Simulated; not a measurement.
Input for the program: R-wB97M-V/def2-TZVPPD on CH2O2 (SMILES O=CO) with ghost functions, monomers drawn apart or pushed together. Files ending in .json are basis or fitting sets from the Basis Set Exchange.

Input:
```yaml
crystal:
  periodic: [false, false, false]
  atoms:
    - {symbol: O, position_ang: [-0.12630176, -1.19427785, 3.03766194]}
    - {symbol: C, position_ang: [0.08253110, -0.18792967, 3.65279223]}
    - {symbol: O, position_ang: [0.27864914, 1.02402666, 3.11038890]}
    - {symbol: H, position_ang: [0.14251718, -0.11836554, 4.74642610]}
    - {symbol: H, position_ang: [0.21985857, 0.93011053, 2.14419251]}
basis:
  gaussian:
    orbitals: def2-TZVPPD.json
    ghost_atoms:
      - {symbol: H, position_ang: [0.01501223, 0.41293252, -0.44022360]}
      - {symbol: H, position_ang: [-0.07755115, -0.19628376, -0.01959170]}
hamiltonian:
  xc: {name: wB97M-V}
scf: {lower_state_search: off}
```

Output:

```
WARN dft: RAYON_NUM_THREADS=1 ignored (pool sized by the plan → 1); use --threads N
Functional definition: wB97M-V
these checks for a lower state are left out or cut short: stability, starts, cluster_reference, orbital_swaps, neighbouring_geometries, increment
integrals: 0.08 GiB planned
764 factors; their error is unknown
integrals: 0.12 GiB planned
255 factors; integrals over basis functions are off by at most 3.2e-5 eV
mean field: 0.87 GiB planned
mean field evaluation 1: about -5160.3257 eV, gradient 5.1e1 eV
mean field evaluation 2: about -5159.2102 eV, gradient 6.0e1 eV
mean field evaluation 4: about -5164.4805 eV, gradient 3.0e0 eV
mean field evaluation 8: about -5164.4983 eV, gradient 4.3e-2 eV
mean field evaluation 16: about -5164.4994 eV, gradient 1.2e-5 eV
mean field -5164.49937355 eV, -189.7918513544 hartree, gradient 2.7e-6 eV, S^2 0.000000; 0 other end points of the search recorded, 0 dependent functions left out
reference -5164.49943323 eV, -189.7918535477 hartree; 12, 12 occupied and 173, 173 virtual orbitals, 764 factors
Total energy: -5164.49943323 eV, -189.7918535477 hartree
Checks for a lower state left out: stability, starts, cluster_reference, orbital_swaps, neighbouring_geometries, increment
```

Self-consistency was reached.

Cost: very roughly 3 core-seconds.
